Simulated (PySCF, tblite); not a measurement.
# C5H8O2: Lewis adducts, NMR shifts, part 2 of 4

tblite 0.8.0 and PySCF 2.14.0. Atoms count from 0. The steps go on from the part before.

### 10 Harmonic vibrations (C₅H₉O₂−): PBE0-D3(BJ)/ma-def2-SVP

What the job is given:

```
{"job": {"xc": "PBE0", "basis": "ma-def2-SVP", "d3": "d3bj", "grid": 2, "kind": "hessian"}, "charge": -1, "multiplicity": 1}
C      1.880182    -0.127891     0.440363
C      0.952267    -0.186443    -0.734935
O      0.879230    -1.167236    -1.468679
C      0.042932     0.986641    -0.850321
C     -1.015817     1.046347     0.371633
C     -1.957492    -0.174003     0.258006
O     -0.457446     1.187364     1.559586
H      1.229434     0.197835     1.292987
H      2.620613     0.677601     0.304697
H      2.388466    -1.090044     0.599329
H     -0.482973     0.957496    -1.818071
H      0.611814     1.925355    -0.755401
H     -2.430715    -0.268115    -0.737259
H     -2.747414    -0.073308     1.019955
H     -1.406510    -1.106052     0.470015
H     -1.644602     1.935748     0.045689
```

What it wrote:

```text
coarse grid: 13184 points
cycle   1  E = -345.4401325456  dE =  7.298e-01  |g| = 1.124e+00  |ddm| = 4.460e+00
cycle   2  E = -340.8736165228  dE =  4.567e+00  |g| = 3.269e+00  |ddm| = 5.850e+02
cycle   3  E = -345.5157044962  dE = -4.642e+00  |g| = 9.274e-01  |ddm| = 5.849e+02
cycle   4  E = -345.7006510700  dE = -1.849e-01  |g| = 2.742e-01  |ddm| = 1.602e+00
cycle   5  E = -345.7149310055  dE = -1.428e-02  |g| = 1.778e-01  |ddm| = 1.161e+00
cycle   6  E = -345.7217983011  dE = -6.867e-03  |g| = 2.864e-02  |ddm| = 5.842e-01
cycle   7  E = -345.7219746232  dE = -1.763e-04  |g| = 8.143e-03  |ddm| = 7.721e-02
cycle   8  E = -345.7219893657  dE = -1.474e-05  |g| = 2.529e-03  |ddm| = 2.017e-02
cycle   9  E = -345.7219905590  dE = -1.193e-06  |g| = 8.800e-04  |ddm| = 5.750e-03
final grid: 126808 points
cycle  10  E = -345.7847573730  dE = -1.852e-05  |g| = 1.216e-02  |ddm| = 1.004e-01
cycle  11  E = -345.7846798482  dE =  7.752e-05  |g| = 2.321e-02  |ddm| = 6.100e-02
cycle  12  E = -345.7847868769  dE = -1.070e-04  |g| = 1.533e-03  |ddm| = 5.241e-02
cycle  13  E = -345.7847874079  dE = -5.309e-07  |g| = 2.327e-04  |ddm| = 4.386e-03
cycle  14  E = -345.7847874167  dE = -8.797e-09  |g| = 1.365e-04  |ddm| = 8.468e-04
cycle  15  E = -345.7847874200  dE = -3.295e-09  |g| = 5.025e-05  |ddm| = 7.107e-04
cycle  16  E = -345.7847874205  dE = -5.077e-10  |g| = 1.344e-05  |ddm| = 1.637e-04
cycle  17  E = -345.7847874205  dE = -4.752e-11  |g| = 2.618e-06  |ddm| = 9.584e-05
converged SCF energy = -345.7847874205

mode    cm-1
  1      66.5
  2     122.6
  3     200.7
  4     255.2
  5     283.7
  6     329.7
  7     382.9
  8     452.7
  9     499.7
 10     523.5
 11     656.6
 12     711.8
 13     831.9
 14     849.6
 15     905.4
 16     977.2
 17    1003.1
 18    1047.1
 19    1097.6
 20    1139.7
 21    1164.0
 22    1230.4
 23    1286.8
 24    1322.9
 25    1342.3
 26    1365.7
 27    1381.6
 28    1416.6
 29    1436.2
 30    1440.8
 31    1449.5
 32    1457.3
 33    1763.7
 34    2648.8
 35    2850.1
 36    3010.5
 37    3058.2
 38    3085.9
 39    3104.9
 40    3126.3
 41    3132.6
 42    3155.7
ZPE 344.333  H(298)-E 367.568  G(298)-E 261.264 kJ/mol  S 356.55 J/(mol K)
```

Wall time 12 min (1 thread of Arm Neoverse V1, shared host); peak memory 2.5 GiB.

Zero-point energy 344.33 kJ/mol (xTB gave 338.19).

### 11 Single point (C₅H₉O₂−): wB97X-D3(BJ)/ma-def2-SVP

Geometry: PBE0-D3(BJ)/ma-def2-SVP.

The job, as its differences from that of step 10:

```diff
@@ -1,2 +1,2 @@
-{"job": {"xc": "PBE0", "basis": "ma-def2-SVP", "d3": "d3bj", "grid": 2, "kind": "hessian"}, "charge": -1, "multiplicity": 1}
+{"job": {"kind": "sp", "xc": "wB97X", "basis": "ma-def2-SVP", "d3": "d3bj", "grid": 2}, "charge": -1, "multiplicity": 1}
 C      1.880182    -0.127891     0.440363
```

What it wrote:

```text
coarse grid: 13184 points
cycle   1  E = -345.9571347313  dE =  9.559e-01  |g| = 1.147e+00  |ddm| = 4.364e+00
cycle   2  E = -345.6961478192  dE =  2.610e-01  |g| = 1.683e+00  |ddm| = 1.594e+01
cycle   3  E = -346.2389895774  dE = -5.428e-01  |g| = 9.750e-02  |ddm| = 1.390e+01
cycle   4  E = -346.2405762405  dE = -1.587e-03  |g| = 6.377e-02  |ddm| = 3.296e-01
cycle   5  E = -346.2414200948  dE = -8.439e-04  |g| = 2.085e-02  |ddm| = 2.938e-01
cycle   6  E = -346.2415142101  dE = -9.412e-05  |g| = 4.636e-03  |ddm| = 7.352e-02
cycle   7  E = -346.2415270357  dE = -1.283e-05  |g| = 1.521e-03  |ddm| = 5.837e-02
cycle   8  E = -346.2415288584  dE = -1.823e-06  |g| = 4.422e-04  |ddm| = 1.903e-02
final grid: 126808 points
cycle   9  E = -346.3036339079  dE = -2.252e-05  |g| = 7.038e-03  |ddm| = 4.583e-02
cycle  10  E = -346.3036280652  dE =  5.843e-06  |g| = 9.237e-03  |ddm| = 2.209e-02
cycle  11  E = -346.3036434521  dE = -1.539e-05  |g| = 3.252e-04  |ddm| = 1.344e-02
cycle  12  E = -346.3036434835  dE = -3.144e-08  |g| = 2.210e-04  |ddm| = 1.701e-03
cycle  13  E = -346.3036434964  dE = -1.292e-08  |g| = 6.655e-05  |ddm| = 5.290e-04
cycle  14  E = -346.3036434979  dE = -1.459e-09  |g| = 2.851e-05  |ddm| = 3.400e-04
converged SCF energy = -346.3036434979
```

It took 14 s on 1 thread of Arm Neoverse V1, shared host; peak memory 0.89 GiB.

### 12 Single point (C₅H₉O₂−): wB97X-D3(BJ)/ma-def2-SVP in water

Geometry: PBE0-D3(BJ)/ma-def2-SVP.

The job, as its differences from that of step 11:

```diff
@@ -1,2 +1,2 @@
-{"job": {"kind": "sp", "xc": "wB97X", "basis": "ma-def2-SVP", "d3": "d3bj", "grid": 2}, "charge": -1, "multiplicity": 1}
+{"job": {"kind": "sp", "xc": "wB97X", "basis": "ma-def2-SVP", "d3": "d3bj", "grid": 2, "solvent": "water"}, "charge": -1, "multiplicity": 1}
 C      1.880182    -0.127891     0.440363
```

What it wrote:

```text
final grid: 126808 points
cycle   1  E = -346.4010398766  dE = -4.110e-03  |g| = 4.705e-02  |ddm| = 1.217e+00
cycle   2  E = -346.4013692373  dE = -3.294e-04  |g| = 4.869e-02  |ddm| = 2.426e-01
cycle   3  E = -346.4018308324  dE = -4.616e-04  |g| = 7.645e-03  |ddm| = 8.829e-02
cycle   4  E = -346.4018740629  dE = -4.323e-05  |g| = 3.543e-03  |ddm| = 7.281e-02
cycle   5  E = -346.4018800568  dE = -5.994e-06  |g| = 8.275e-04  |ddm| = 2.444e-02
cycle   6  E = -346.4018804997  dE = -4.429e-07  |g| = 3.981e-04  |ddm| = 8.143e-03
cycle   7  E = -346.4018805761  dE = -7.642e-08  |g| = 1.921e-04  |ddm| = 3.614e-03
cycle   8  E = -346.4018805979  dE = -2.177e-08  |g| = 4.707e-05  |ddm| = 2.187e-03
cycle   9  E = -346.4018805996  dE = -1.725e-09  |g| = 1.770e-05  |ddm| = 5.448e-04
converged SCF energy = -346.4018805996
```

It took 9.8 s on 1 thread of Arm Neoverse V1, shared host; peak memory 1 GiB.

### 13 Single point (C5H8O2): wB97X-D3(BJ)/ma-def2-SVP in water

Geometry: PBE0-D3(BJ)/ma-def2-SVP.

What the job is given:

```
{"job": {"kind": "sp", "xc": "wB97X", "basis": "ma-def2-SVP", "d3": "d3bj", "grid": 2, "solvent": "water"}, "charge": 0, "multiplicity": 1}
C      2.156250     0.026117     0.481014
C      1.041671    -0.279799    -0.476371
O      0.902753    -1.354308    -1.011204
C      0.035784     0.842214    -0.713758
C     -1.024756     0.751478     0.378352
C     -2.195798    -0.141742     0.089923
O     -0.883907     1.342994     1.422561
H      1.754246     0.496987     1.391996
H      2.838893     0.758786     0.020295
H      2.712450    -0.886623     0.727056
H     -0.407770     0.698783    -1.708067
H      0.520293     1.824979    -0.636073
H     -2.810170     0.309404    -0.706309
H     -2.806512    -0.277348     0.990823
H     -1.844588    -1.113082    -0.293078
```

What it wrote:

```text
final grid: 121432 points
cycle   1  E = -345.6981119830  dE = -1.558e-03  |g| = 4.629e-02  |ddm| = 3.411e-01
cycle   2  E = -345.6980526490  dE =  5.933e-05  |g| = 5.458e-02  |ddm| = 1.113e-01
cycle   3  E = -345.6986056189  dE = -5.530e-04  |g| = 5.427e-03  |ddm| = 4.743e-02
cycle   4  E = -345.6986230197  dE = -1.740e-05  |g| = 7.957e-04  |ddm| = 2.948e-02
cycle   5  E = -345.6986234923  dE = -4.726e-07  |g| = 2.452e-04  |ddm| = 4.290e-03
cycle   6  E = -345.6986235261  dE = -3.374e-08  |g| = 1.068e-04  |ddm| = 1.166e-03
cycle   7  E = -345.6986235320  dE = -5.891e-09  |g| = 2.622e-05  |ddm| = 4.402e-04
converged SCF energy = -345.6986235320
```

It took 7.4 s on 1 thread of Arm Neoverse V1, shared host; peak memory 1 GiB.

### 14 Single point (H−): wB97X-D3(BJ)/aug-cc-pVQZ in water

Geometry: atom.

What the job is given:

```
{"job": {"kind": "sp", "xc": "wB97X", "basis": "aug-cc-pVQZ", "d3": "d3bj", "grid": 2, "solvent": "water"}, "charge": -1, "multiplicity": 1}
H      0.000000     0.000000     0.000000
```

What it wrote:

```text
final grid: 5376 points
cycle   1  E = -0.6614420995  dE = -2.547e-02  |g| = 6.532e-02  |ddm| = 5.429e-01
cycle   2  E = -0.6652462387  dE = -3.804e-03  |g| = 2.347e-02  |ddm| = 2.432e-01
cycle   3  E = -0.6659878806  dE = -7.416e-04  |g| = 2.179e-03  |ddm| = 1.383e-01
cycle   4  E = -0.6659961588  dE = -8.278e-06  |g| = 1.140e-04  |ddm| = 1.503e-02
cycle   5  E = -0.6659961632  dE = -4.400e-09  |g| = 1.569e-05  |ddm| = 4.564e-04
converged SCF energy = -0.6659961632
```

Run time: 0.06 s. Hardware: 1 thread of Arm Neoverse V1, shared host.

### 15 Geometry optimisation with GFN2-xTB

This step treats C5H9O3−, `CC(=O)C[C@@](C)([O-])O`.

What the job is given:

```
{"job": {"kind": "relax", "xc": "GFN2-xTB", "basis": "xTB"}, "charge": -1, "multiplicity": 1}
C      2.172500     0.020000     0.475700
C      1.030900    -0.271100    -0.499400
O      0.920200    -1.361900    -1.008000
C      0.033300     0.856800    -0.734400
C     -1.028000     0.747600     0.389700
C     -2.206800    -0.143500     0.081100
O     -0.883500     1.348800     1.411600
H      1.765700     0.506000     1.397000
H      2.847900     0.751900     0.019100
H      2.703100    -0.889300     0.732400
H     -0.414700     0.694800    -1.714900
H      0.511800     1.818300    -0.636200
H     -2.821300     0.311700    -0.689700
H     -2.799100    -0.279300     0.981900
H     -1.852100    -1.096200    -0.292600
O     -1.622300     1.997100    -0.084100
H     -2.005600     2.823700    -0.421800
```

What it wrote:

```text
step      E/eV     max force
  0    -748.68246   12.180
  1    -750.35721    7.848
  2    -751.35286    3.848
  3    -751.80650    1.832
  4    -751.94690    2.021
  5    -752.19985    2.073
  6    -752.39604    2.214
  7    -752.70554    2.007
  8    -752.85138    1.293
  9    -752.94447    1.328
 10    -753.09197    1.536
 11    -753.19076    1.155
 12    -753.28655    0.945
 13    -753.33539    1.036
 14    -753.38645    0.785
 15    -753.40967    0.421
 16    -753.44127    0.512
 17    -753.45807    0.495
 18    -753.47555    0.375
 19    -753.48665    0.280
 20    -753.49642    0.277
 21    -753.50280    0.228
 22    -753.50814    0.230
 23    -753.51347    0.184
 24    -753.52043    0.335
 25    -753.52964    0.406
 26    -753.54076    0.366
 27    -753.55235    0.312
 28    -753.56344    0.302
 29    -753.57396    0.320
 30    -753.58383    0.317
 31    -753.59426    0.355
 32    -753.60496    0.287
 33    -753.61509    0.253
 34    -753.62173    0.206
 35    -753.62605    0.182
 36    -753.62952    0.168
 37    -753.63197    0.143
 38    -753.63345    0.098
 39    -753.63478    0.117
 40    -753.63666    0.124
 41    -753.63954    0.150
 42    -753.64294    0.160
 43    -753.64609    0.134
 44    -753.64873    0.142
 45    -753.65122    0.123
 46    -753.65336    0.127
 47    -753.65485    0.092
 48    -753.65574    0.071
 49    -753.65645    0.080
 50    -753.65710    0.068
 51    -753.65760    0.060
 52    -753.65794    0.040
 53    -753.65819    0.039
 54    -753.65839    0.036
 55    -753.65853    0.025
 56    -753.65863    0.022
 57    -753.65873    0.024
 58    -753.65883    0.029
 59    -753.65897    0.030
 60    -753.65914    0.034
 61    -753.65937    0.043
 62    -753.65962    0.040
 63    -753.65989    0.051
 64    -753.66020    0.057
 65    -753.66056    0.054
 66    -753.66092    0.049
 67    -753.66120    0.038
 68    -753.66136    0.023
 69    -753.66144    0.017
 70    -753.66150    0.017
 71    -753.66155    0.018
 72    -753.66160    0.014
 73    -753.66165    0.016
 74    -753.66171    0.018
 75    -753.66175    0.017
 76    -753.66180    0.015
 77    -753.66185    0.018
 78    -753.66192    0.022
 79    -753.66201    0.025
 80    -753.66210    0.024
 81    -753.66219    0.020
 82    -753.66226    0.022
 83    -753.66232    0.018
 84    -753.66238    0.016
 85    -753.66242    0.012
 86    -753.66245    0.011
 87    -753.66247    0.011
 88    -753.66250    0.011
 89    -753.66252    0.011
 90    -753.66255    0.013
 91    -753.66257    0.013
 92    -753.66258    0.011
 93    -753.66260    0.009
```

Hardware: 1 thread of Arm Neoverse V1, shared host.

Relaxation path: (not every step is listed)

```tsv
step	energy from step 0 (eV)	largest force (eV/Å)
0	0.0000	12.1797
1	-1.6748	7.8479
2	-2.6704	3.8478
3	-3.1240	1.8316
4	-3.2644	2.0205
5	-3.5174	2.0726
6	-3.7136	2.2144
7	-4.0231	2.0073
8	-4.1689	1.2932
16	-4.7588	0.5121
24	-4.8380	0.3346
32	-4.9225	0.2868
40	-4.9542	0.1236
48	-4.9733	0.0713
56	-4.9762	0.0220
64	-4.9777	0.0574
72	-4.9791	0.0145
80	-4.9796	0.0244
88	-4.9800	0.0112
89	-4.9801	0.0106
90	-4.9801	0.0132
91	-4.9801	0.0130
92	-4.9801	0.0111
93	-4.9801	0.0090
```

Close pairs (by a distance rule), those that changed most:

```tsv
bond	before (Å)	after (Å)	change (Å)
C3–C4	1.550	1.656	+0.106
C4–O6	1.194	1.282	+0.087
C1–C3	1.524	1.466	-0.058
C4–C5	1.510	1.549	+0.039
C0–C1	1.529	1.501	-0.028
C1–O2	1.209	1.230	+0.021
C0–H7	1.118	1.106	-0.013
C4–O15	1.463	1.474	+0.011
```

The end geometry stands in the next job.

### 16 Infrared spectrum with GFN2-xTB

What the job is given:

```
{"job": {"kind": "ir", "xc": "GFN2-xTB", "basis": "xTB"}, "charge": -1, "multiplicity": 1}
C      1.879897     0.053200     0.494393
C      0.962619    -0.288268    -0.644130
O      0.912845    -1.408053    -1.149690
C      0.055464     0.816274    -0.972079
C     -1.053207     1.020841     0.240507
C     -2.018700    -0.185750     0.136950
O     -0.529777     1.246012     1.388613
H      1.200172     0.476980     1.256534
H      2.584153     0.834258     0.213893
H      2.416314    -0.817178     0.866943
H     -0.503827     0.653597    -1.891444
H      0.576146     1.771979    -0.997611
H     -2.536769    -0.172080    -0.818489
H     -2.746287    -0.120953     0.944147
H     -1.452762    -1.107519     0.237819
O     -1.821747     2.177840    -0.252322
H     -1.572465     2.884510     0.353437
```

What it wrote:

```text
mode    cm-1     km/mol
  1      70.0      4.41
  2     124.2      5.84
  3     168.4      0.03
  4     211.2     18.56
  5     259.2     60.35
  6     293.5      1.83
  7     320.4      5.92
  8     337.3      2.37
  9     395.8     11.96
 10     428.4      8.18
 11     473.1     21.01
 12     511.3     10.08
 13     531.1     22.72
 14     607.3     21.87
 15     681.9    162.33
 16     773.1    286.59
 17     865.1     47.48
 18     895.8     21.16
 19     955.8      5.34
 20     993.8      3.77
 21    1014.0     81.49
 22    1050.4    192.76
 23    1058.1    116.69
 24    1115.5     37.58
 25    1119.7     56.99
 26    1182.6     33.15
 27    1227.3     59.77
 28    1357.9     16.47
 29    1362.6    157.32
 30    1403.2    270.75
 31    1447.1     63.45
 32    1456.2      1.80
 33    1473.9     19.45
 34    1484.6      9.05
 35    1496.4      2.31
 36    1680.6    616.32
 37    2786.0    112.82
 38    2991.3     23.34
 39    3001.8     30.97
 40    3005.9     85.92
 41    3010.0     70.79
 42    3018.5     71.94
 43    3019.1     79.13
 44    3038.2     39.03
 45    3557.5      5.88
ZPE 348.443  H(298)-E 375.056  G(298)-E 261.735 kJ/mol  S 380.08 J/(mol K)
```

Which atoms move in the most intense modes:

```tsv
cm⁻¹	km/mol	atoms
682	162.3	C3 35 %, C4 24 %
773	286.6	C4 33 %, O15 27 %, H14 14 %, C5 13 %
1050	192.8	H13 34 %, C4 19 %, C5 17 %, H14 12 %
1058	116.7	C4 24 %, H14 19 %, C5 13 %, H12 12 %
1363	157.3	H7 35 %, C0 19 %, H8 16 %, H9 12 %
1403	270.8	C4 44 %, O6 18 %, H7 11 %
1681	616.3	C1 64 %, O2 31 %
2786	112.8	H7 93 %
```

### 17 Relaxing the molecule at PBE0-D3(BJ)/ma-def2-SVP

This step treats C₅H₉O₃−, `CC(=O)C[C@@](C)([O-])O`.

The job, as its differences from that of step 16:

```diff
@@ -1,2 +1,2 @@
-{"job": {"kind": "ir", "xc": "GFN2-xTB", "basis": "xTB"}, "charge": -1, "multiplicity": 1}
+{"job": {"xc": "PBE0", "basis": "ma-def2-SVP", "d3": "d3bj", "grid": 1, "kind": "geom"}, "charge": -1, "multiplicity": 1}
 C      1.879897     0.053200     0.494393
```

What it wrote:

```text
step   0  E = -420.90518962  max force = 0.015138
step   1  E = -420.90870215  max force = 0.003184
step   2  E = -420.90885446  max force = 0.002304
step   3  E = -420.90889333  max force = 0.000818
step   4  E = -420.90890708  max force = 0.000415
optimisation converged
```

Run time: 73 s. Hardware: 1 thread of Arm Neoverse V1, shared host; peak memory 0.79 GiB.

Along the way:

```tsv
step	energy from step 0 (eV)	largest force component (eV/Å)
0	0.0000	0.7784
1	-0.0956	0.1637
2	-0.0997	0.1185
3	-0.1008	0.0421
4	-0.1012	0.0213
```

Distances of close pairs at the start and the end, largest changes first:

```tsv
bond	before (Å)	after (Å)	change (Å)
C3–C4	1.656	1.604	-0.051
C1–C3	1.466	1.492	+0.025
C4–O6	1.282	1.305	+0.023
C5–H12	1.087	1.102	+0.016
C5–H14	1.086	1.101	+0.015
C0–H8	1.088	1.103	+0.014
C5–H13	1.089	1.101	+0.012
C3–H11	1.089	1.100	+0.012
```

The final coordinates are the input of the step that follows.

```tsv
at the end point	value
point group (found at 0.08 Å tolerance)	C1
rotational constants (GHz, main isotopes)	3.344, 1.429, 1.281
```

### 18 Harmonic vibrations (C₅H₉O₃−): PBE0-D3(BJ)/ma-def2-SVP

What the job is given:

```
{"job": {"xc": "PBE0", "basis": "ma-def2-SVP", "d3": "d3bj", "grid": 2, "kind": "hessian"}, "charge": -1, "multiplicity": 1}
C      1.947798     0.013108     0.428014
C      0.986244    -0.208121    -0.705479
O      0.970789    -1.249178    -1.349577
C      0.014768     0.901929    -0.927819
C     -1.076171     1.016570     0.243020
C     -2.019342    -0.200153     0.158494
O     -0.559957     1.222966     1.423745
H      1.332984     0.393762     1.272422
H      2.656403     0.815680     0.163981
H      2.497304    -0.908293     0.666642
H     -0.482456     0.776450    -1.900355
H      0.529501     1.873968    -0.893007
H     -2.505098    -0.291245    -0.827004
H     -2.793605    -0.075321     0.930613
H     -1.460458    -1.126004     0.365024
O     -1.888017     2.172774    -0.186566
H     -1.735175     2.746745     0.574493
```

What it wrote:

```text
coarse grid: 14272 points
cycle   1  E = -420.5122964507  dE =  9.384e-01  |g| = 1.228e+00  |ddm| = 4.973e+00
cycle   2  E = -418.2682589646  dE =  2.244e+00  |g| = 3.026e+00  |ddm| = 3.639e+02
cycle   3  E = -420.7151547663  dE = -2.447e+00  |g| = 7.164e-01  |ddm| = 3.635e+02
cycle   4  E = -420.8240916204  dE = -1.089e-01  |g| = 1.689e-01  |ddm| = 1.730e+00
cycle   5  E = -420.8274798986  dE = -3.388e-03  |g| = 1.136e-01  |ddm| = 5.792e-01
cycle   6  E = -420.8300497255  dE = -2.570e-03  |g| = 2.383e-02  |ddm| = 2.153e-01
cycle   7  E = -420.8301432964  dE = -9.357e-05  |g| = 1.147e-02  |ddm| = 8.350e-02
cycle   8  E = -420.8301675855  dE = -2.429e-05  |g| = 2.263e-03  |ddm| = 2.325e-02
cycle   9  E = -420.8301687082  dE = -1.123e-06  |g| = 7.094e-04  |ddm| = 1.601e-02
final grid: 138016 points
cycle  10  E = -420.9089738181  dE = -2.373e-05  |g| = 1.422e-02  |ddm| = 9.303e-02
cycle  11  E = -420.9088823833  dE =  9.143e-05  |g| = 2.584e-02  |ddm| = 5.634e-02
cycle  12  E = -420.9090134107  dE = -1.310e-04  |g| = 2.535e-03  |ddm| = 3.948e-02
cycle  13  E = -420.9090146763  dE = -1.266e-06  |g| = 3.861e-04  |ddm| = 4.172e-03
cycle  14  E = -420.9090146986  dE = -2.229e-08  |g| = 1.808e-04  |ddm| = 1.191e-03
cycle  15  E = -420.9090147054  dE = -6.825e-09  |g| = 6.120e-05  |ddm| = 1.034e-03
cycle  16  E = -420.9090147061  dE = -7.016e-10  |g| = 2.252e-05  |ddm| = 1.877e-04
cycle  17  E = -420.9090147062  dE = -1.032e-10  |g| = 4.386e-06  |ddm| = 6.431e-05
cycle  18  E = -420.9090147062  dE = -4.775e-12  |g| = 1.613e-06  |ddm| = 2.933e-05
converged SCF energy = -420.9090147062

mode    cm-1
  1      56.0
  2     113.0
  3     191.9
  4     233.7
  5     243.8
  6     290.5
  7     320.2
  8     324.0
  9     402.7
 10     432.2
 11     479.4
 12     517.4
 13     556.4
 14     612.8
 15     738.9
 16     790.6
 17     855.5
 18     871.2
 19     929.5
 20    1014.7
 21    1023.8
 22    1075.2
 23    1107.7
 24    1144.6
 25    1164.4
 26    1213.3
 27    1263.9
 28    1343.1
 29    1366.7
 30    1410.1
 31    1429.9
 32    1439.0
 33    1445.7
 34    1450.1
 35    1458.2
 36    1777.5
 37    2959.4
 38    3038.4
 39    3078.5
 40    3097.7
 41    3136.1
 42    3152.0
 43    3156.3
 44    3162.2
 45    3845.5
ZPE 357.168  H(298)-E 383.634  G(298)-E 270.493 kJ/mol  S 379.48 J/(mol K)
```

Run time: 18 min. Hardware: 1 thread of Arm Neoverse V1, shared host; peak memory 3 GiB.

Zero-point energy 357.17 kJ/mol (xTB gave 348.44).

### 19 Single point (C5H9O3−): wB97X-D3(BJ)/ma-def2-SVP

Geometry: PBE0-D3(BJ)/ma-def2-SVP.

The job, as its differences from that of step 18:

```diff
@@ -1,2 +1,2 @@
-{"job": {"xc": "PBE0", "basis": "ma-def2-SVP", "d3": "d3bj", "grid": 2, "kind": "hessian"}, "charge": -1, "multiplicity": 1}
+{"job": {"kind": "sp", "xc": "wB97X", "basis": "ma-def2-SVP", "d3": "d3bj", "grid": 2}, "charge": -1, "multiplicity": 1}
 C      1.947798     0.013108     0.428014
```

What it wrote:

```text
coarse grid: 14272 points
cycle   1  E = -421.1054320348  dE =  1.169e+00  |g| = 1.253e+00  |ddm| = 4.856e+00
cycle   2  E = -420.9408878161  dE =  1.645e-01  |g| = 1.641e+00  |ddm| = 6.938e+00
cycle   3  E = -421.4298089839  dE = -4.889e-01  |g| = 1.249e-01  |ddm| = 5.184e+00
cycle   4  E = -421.4325053686  dE = -2.696e-03  |g| = 6.665e-02  |ddm| = 2.985e-01
cycle   5  E = -421.4333860369  dE = -8.807e-04  |g| = 1.469e-02  |ddm| = 1.345e-01
cycle   6  E = -421.4334494228  dE = -6.339e-05  |g| = 4.906e-03  |ddm| = 4.498e-02
cycle   7  E = -421.4334598925  dE = -1.047e-05  |g| = 1.219e-03  |ddm| = 2.034e-02
cycle   8  E = -421.4334613967  dE = -1.504e-06  |g| = 5.884e-04  |ddm| = 8.711e-03
final grid: 138016 points
cycle   9  E = -421.5148494443  dE = -3.177e-05  |g| = 8.262e-03  |ddm| = 5.850e-02
cycle  10  E = -421.5148438911  dE =  5.553e-06  |g| = 1.023e-02  |ddm| = 2.464e-02
cycle  11  E = -421.5148624646  dE = -1.857e-05  |g| = 6.458e-04  |ddm| = 1.207e-02
cycle  12  E = -421.5148625433  dE = -7.868e-08  |g| = 3.732e-04  |ddm| = 1.713e-03
cycle  13  E = -421.5148625781  dE = -3.482e-08  |g| = 6.422e-05  |ddm| = 9.364e-04
cycle  14  E = -421.5148625801  dE = -2.032e-09  |g| = 2.842e-05  |ddm| = 3.580e-04
converged SCF energy = -421.5148625801
```

Run time: 13 s. Hardware: 1 thread of Arm Neoverse V1, shared host; peak memory 0.94 GiB.

(Part 2 of 4 ends here.)
